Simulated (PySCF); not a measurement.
1,1-difluoro-2-chlorocyclopropane, C3H3ClF2.
Numbering: `[F:1][C:2]1([F:3])[CH2:4][C@H:5]1[Cl:6]` (hydrogens: H7, H8 on C4; H9 on C5)

Method: PySCF, PBE0-D3(BJ)/def2-SVP geometry optimisation, gas phase; density fitting, grid level 1; the optimiser is geomeTRIC in internal coordinates, started from an MMFF94s structure.

Step 1: E = -21091.8376 eV
```
atom  x, y, z in Å  |  force x, y, z in eV/Å
F1      1.9425   -0.4355    0.2049    0.196  -0.382  -0.353
C2      0.6827   -0.1155    0.4550    0.046   0.950   0.214
F3      0.5860    0.3225    1.7158    0.015  -0.412   0.090
C4     -0.4965   -0.7806   -0.1314   -0.249  -0.103   0.423
C5     -0.1380    0.6446   -0.5221   -0.269   0.286   0.188
Cl6    -1.0731    1.9918    0.1206   -0.007  -0.135  -0.269
H7     -0.4024   -1.5541   -0.8923    0.129  -0.094  -0.078
H8     -1.3173   -0.9074    0.5869    0.000   0.000  -0.227
H9      0.2160    0.8342   -1.5376    0.140  -0.110   0.011
```

Step 2: E = -21091.8980 eV
```
atom  x, y, z in Å  |  force x, y, z in eV/Å
F1      1.9334   -0.4669    0.1566   -0.030   0.017  -0.070
C2      0.6938   -0.0926    0.4632   -0.375   0.150   0.202
F3      0.6048    0.2643    1.7487    0.274  -0.021  -0.132
C4     -0.4928   -0.7638   -0.1084   -0.005  -0.117  -0.113
C5     -0.1437    0.6620   -0.5108   -0.075   0.150   0.212
Cl6    -1.1239    1.9995    0.0635    0.066  -0.096  -0.073
H7     -0.3734   -1.5341   -0.8744    0.043  -0.022   0.017
H8     -1.3276   -0.8976    0.5855   -0.013   0.012  -0.057
H9      0.2296    0.8291   -1.5238    0.114  -0.074   0.014
```

Step 3: E = -21091.9129 eV
```
atom  x, y, z in Å  |  force x, y, z in eV/Å
F1      1.9184   -0.4658    0.1400    0.016  -0.004  -0.212
C2      0.6848   -0.0860    0.4681   -0.156  -0.034   0.314
F3      0.6482    0.2557    1.7564   -0.014   0.075  -0.055
C4     -0.5006   -0.7627   -0.1045    0.099  -0.034  -0.136
C5     -0.1511    0.6677   -0.5002   -0.009   0.044   0.017
Cl6    -1.1418    2.0022    0.0430    0.032  -0.045   0.006
H7     -0.3599   -1.5338   -0.8678    0.008   0.011   0.034
H8     -1.3481   -0.9007    0.5700   -0.029   0.015   0.024
H9      0.2502    0.8235   -1.5049    0.053  -0.028   0.008
```

Step 4: E = -21091.9176 eV
```
atom  x, y, z in Å  |  force x, y, z in eV/Å
F1      1.9006   -0.4639    0.1014    0.042   0.020   0.056
C2      0.6776   -0.0841    0.4765   -0.149  -0.043   0.097
F3      0.6585    0.2644    1.7606    0.092  -0.020  -0.025
C4     -0.5040   -0.7638   -0.1017    0.058  -0.005  -0.043
C5     -0.1532    0.6690   -0.4892    0.018  -0.016  -0.173
Cl6    -1.1466    2.0011    0.0374   -0.023   0.011   0.036
H7     -0.3458   -1.5368   -0.8591   -0.011   0.013   0.017
H8     -1.3624   -0.9032    0.5586   -0.013   0.018   0.035
H9      0.2754    0.8173   -1.4844   -0.014   0.022   0.002
```

**Question.** Estimate the geometry and energy of step 5. (The exact step hangs on the optimiser's Hessian estimate; all steps are aligned on step 4, rigid shifts and turns removed.)

**Answer.** E = -21091.9190 eV, largest force 0.086 eV/Å
```
atom  x, y, z in Å  |  force x, y, z in eV/Å
F1      1.9033   -0.4623    0.1092    0.008  -0.007  -0.010
C2      0.6764   -0.0856    0.4762   -0.044   0.008   0.074
F3      0.6607    0.2632    1.7600    0.016  -0.003  -0.018
C4     -0.5039   -0.7640   -0.1037    0.021   0.000  -0.004
C5     -0.1531    0.6684   -0.4933    0.020  -0.021  -0.071
Cl6    -1.1466    1.9992    0.0403   -0.015   0.000   0.016
H7     -0.3485   -1.5380   -0.8597   -0.003  -0.006   0.005
H8     -1.3615   -0.9005    0.5599    0.001   0.015   0.004
H9      0.2732    0.8196   -1.4889   -0.004   0.014   0.004
```

The energy changes by -0.0013 eV. The first-order estimate −F·Δx gives -0.0021 eV and the mean of the old and new forces, exact on a quadratic surface, -0.0013 eV. The step makes an angle of 56° with the force vector and moves no atom by more than 0.008 Å.

What follows is the cost of the whole optimisation. The run took about 22 s of CPU time (one thread, shared machine).
